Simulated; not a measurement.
Results of HSE06 (plane waves, PAW) for antifluorite Na2Se.

From the output:

```
WARN output.stress: scf.exx.energy_threshold = 1e-6 eV is looser than the 3e-8 eV advised for a stress under a hybrid functional (1e-8 eV for each atom of the …
Crystal: 3 atoms, lattice volume = 79.415 Å³
Basis set: ecut = 460 eV, 1807 PW (Γ), exchange–correlation on 72×72×72 points (8 copies of the dense FFT grid, shifted against one another)
Bands: 21, of which v1, the nominal top of the filled ones, is band 17 counted from 1 (16 counted from 0)
Symmetry: 48 space group operations
Space group: Fm-3m (ITA 225), of the structure as read, at distance tolerance 4.3e-5 Å
k-points: 16 of 216
SCF iter   1: F=—  HF=-8445.129707 eV  |F-HF|=—  |Δ(HF+E_count)|=         —  Δρ=9.04e-4  dr2=1.72e-3
SCF iter   2: F=-8445.129357 eV  HF=-8445.129436 eV  |F-HF|=7.89e-5  |Δ(HF+E_count)|=   2.71e-4  Δρ=3.44e-4  dr2=9.62e-5
Crystal: 3 atoms, lattice volume = 79.415 Å³
Initial density: handed on by an earlier stage of this run
  ...
Crystal: 3 atoms, lattice volume = 79.415 Å³
SCF iter   4: F=—  HF=-8447.129652 eV  |F-HF|=—  |Δ(HF+E_count)|=   1.47e-8  Δρ=2.60e-6  dr2=2.13e-9
SCF iter   5: F=-8447.129652 eV  HF=-8447.129652 eV  |F-HF|=7.46e-11  |Δ(HF+E_count)|=   2.68e-9  Δρ=4.67e-7  dr2=9.60e-11
SCF 3 converged in 5 iterations: F = -8447.129652 eV  dr2 = 9.60e-11
Free energy (F): -8447.129652 eV
Internal energy: -8447.129652 eV  (E = F + TS)
E sigma→0 (E₀):  -8447.129652 eV
Fermi energy:    3.479005 eV
--- Forces (eV/Å), atoms counted from 1 ---
  atom   1  Na     0.00000000     0.00000000     0.00000000
  atom   2  Na    -0.00000000    -0.00000000     0.00000000
  atom   3  Se    -0.00000000     0.00000000     0.00000000
--- Stress (GPa, compression-positive) ---
       -0.248344      -0.000000      -0.000000
       -0.000000      -0.248344      -0.000000
       -0.000000      -0.000000      -0.248344
  P = ⅓ Tr σ = -0.2483 GPa (-2.483 kbar)
```

### Question
Write an input file that could have produced this run (the log leaves some choices open).

### Answer
Several could match; the one computed here: 
Input:
```yaml
crystal:
  lattice:
    - [0.0, 3.4116, 3.4116]
    - [3.4116, 0.0, 3.4116]
    - [3.4116, 3.4116, 0.0]
  atoms:
    - { symbol: Na, position: [0.25, 0.25, 0.25] }
    - { symbol: Na, position: [0.75, 0.75, 0.75] }
    - { symbol: Se, position: [0.0, 0.0, 0.0] }
basis:
  ecutwfc: 460
  ecutrho_ratio: 4
  xc_grid: 2
kpoints:
  mp_grid: { grid: [6, 6, 6] }
hamiltonian:
  xc: hse06
  dispersion: none
  pseudopotentials: { kind: paw }
scf:
  occupations: { method: fermi_dirac, width: 0.01 }
  convergence: { dr2_threshold: 0.0000000003 }
output:
  forces: true
  stress: true
  eigenvalues: true
```

The PAW data were made under PBE.

Note: cell and atoms aren't relaxed at this level (pressure -0.2 GPa).

Cost on a shared machine: roughly 80 core-seconds.
